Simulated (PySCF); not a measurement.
The vertical singlet excitations below were computed for one of the candidates. Computed with TDDFT CAM-B3LYP/def2-SVPD, vertical, gas phase, core orbitals frozen in the response (PySCF). Geometries: PBE0-D3(BJ)/def2-SVP, one conformer each.

```csv
state,E (eV),λ (nm),f
S1,6.59,188.3,0.112
S2,6.94,178.8,0.016
S3,6.95,178.4,0.070
S4,6.96,178.1,0.035
S5,7.08,175.1,0.0031
S6,7.65,162.0,0.0084
```

Orbital energies (eV): HOMO-3 -12.42, HOMO-2 -9.71, HOMO-1 -8.54, HOMO -8.39, LUMO 1.33, LUMO+1 1.50, LUMO+2 2.09.

Question: Which structure fits?
A. `Cn1cccn1`
B. `CC1=NC=CN1`
C. `n1cc([nH]c1)C`

Answer: A. Its S1, at 6.59 eV, is the highest among the candidates; the nearest of the others has S1 at 5.94 eV. S1 is HOMO→LUMO+1 (78%), HOMO-1→LUMO+4 (9%). Löwdin shares by element: HOMO carbon 61% or more, nitrogen 17% or more (atoms not listed hold the other 22%); LUMO carbon 49% or more, hydrogen 25% or more (atoms not listed hold the other 27%). At the same level the other candidates give, for their lowest levels:
- `Cc1ncc[nH]1`: 5.94 eV (f 0.006); 6.48 eV (f 0.213); 6.77 eV (f 0.002); 6.89 eV (f 0.013); 7.12 eV (f 0.011); HOMO -7.68, LUMO 1.16 eV
- `Cc1cnc[nH]1`: 5.92 eV (f 0.001); 6.41 eV (f 0.224); 6.68 eV (f 0.005); 6.79 eV (f 0.005); 7.13 eV (f 0.044); HOMO -7.67, LUMO 1.09 eV

Timing: 3 timed runs behind this (TDDFT CAM-B3LYP/def2-SVPD; inputs of 12 atoms) needed 22 to 44 s of wall time each, on one thread of Arm Neoverse V1 (where recorded). Some hosts were shared with other jobs, which can slow a run.
